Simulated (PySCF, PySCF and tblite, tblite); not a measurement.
**C3H5O−: a path driven as pyramidal inversion, and NMR exchange**

One table from this session's results is given with a row withheld; the runs are named, their logs left out.

Computed with tblite 0.8.0 (tight binding) and PySCF 2.14.0 (DFT, with response routines of our own); each step states its level. Atoms count from 0 throughout.

## The starting structure

9 atoms, charge -1, multiplicity 1; geometry from: force field or distance geometry start.

Bonds of the start (Å): C0–C1 1.46, C0–H4 1.08, C0–O3 1.37, C1–C2 1.53, C1–H5 1.10, C1–H6 1.09, C2–H7 1.09, C2–H8 1.09, C2–O3 1.45.

The first run:

The job: settings as JSON, then the geometry in Å.

```
{"job": {"xc": "GFN2-xTB", "basis": "xTB", "kind": "relax"}, "charge": -1, "multiplicity": 1}
C     -1.016100    -0.532200    -0.283700
C     -0.304900     0.686500     0.076300
C      0.896100    -0.245500     0.288800
O      0.123300    -1.285000    -0.358200
H     -1.744800    -0.716200    -1.055700
H     -0.675000     1.170300     0.986800
H     -0.202400     1.406300    -0.732700
H      1.797700     0.014600    -0.270600
H      1.139700    -0.492800     1.323900
```

Run with:

```sh
> OMP_NUM_THREADS=1 python ens_run.py task.json out
```

One launch serves the whole session.

Among the steps run: GFN2-xTB relaxation, start minimum; Relaxed scan, inversion; Nudged elastic band, leg 1; Saddle search, leg 1; DFT refinement, start: PBE0-D3(BJ)/def2-SVP; Shieldings, start: BHandHLYP/pcSseg-1 in methanol; Shieldings, saddle of leg 1: BHandHLYP/pcSseg-1 in methanol; The path in numbers; Shieldings, start: BHandHLYP/pcSseg-1 in cyclohexane; Single-point energy, saddle of leg 1: BHandHLYP/pcSseg-1 in cyclohexane; Second level: BHandHLYP/pcSseg-1 + D3(BJ), IEF-PCM cyclohexane; Shieldings, start: PBE/pcSseg-1 in methanol; Single-point energy, saddle of leg 1: PBE/pcSseg-1 in methanol; Second level: PBE/pcSseg-1 + D3(BJ), IEF-PCM methanol.

One of the session's tables, all rows but one given; the rest of the session is left out.

Barriers by level (kcal/mol; entropies in cal/(mol K)). Zero-point and thermal terms come from xTB in every row. ΔG‡ leaves symmetry out; the rate counts one path; effective ΔG‡, where given, is the barrier that would give that rate by Eyring's equation alone:

```
                                        level    ΔE‡  with zero-point    ΔH‡  ΔG‡ (298 K)  k at 298 K (1/s)
                                     GFN2-xTB  27.26            25.18  25.00        25.44           1.4e-06
                         PBE0-D3(BJ)/def2-SVP  21.17            19.09  18.91        19.36              0.04
BHandHLYP/pcSseg-1 + D3(BJ), IEF-PCM methanol      ?                ?      ?            ?                 ?
      PBE/pcSseg-1 + D3(BJ), IEF-PCM methanol  24.11            22.03  21.85        22.30           0.00028
```

**Question.** Estimate the row for BHandHLYP/pcSseg-1 + D3(BJ), IEF-PCM methanol.

As computed: ΔE‡: 26.60; with zero-point: 24.52; ΔH‡: 24.33; ΔG‡ (298 K): 24.78; k at 298 K (1/s): 4.2e-06. In the column «ΔE‡» it lies between PBE/pcSseg-1 + D3(BJ), IEF-PCM methanol (24.11) and GFN2-xTB (27.26).

To keep in mind: The moving atom is hydrogen and the barrier is narrow, so tunnelling, which is left out, should speed the exchange.

Cost (inputs of 9 atoms), wall time on one thread of Arm Neoverse V2, for example: PBE/pcSseg-1 NMR shielding in PySCF, 3.1 s; BHandHLYP/pcSseg-1 NMR shielding in PySCF (3 runs), 3.2 to 3.3 s each. Each time covers all that its run computed. The hosts were shared, so the times are rough.
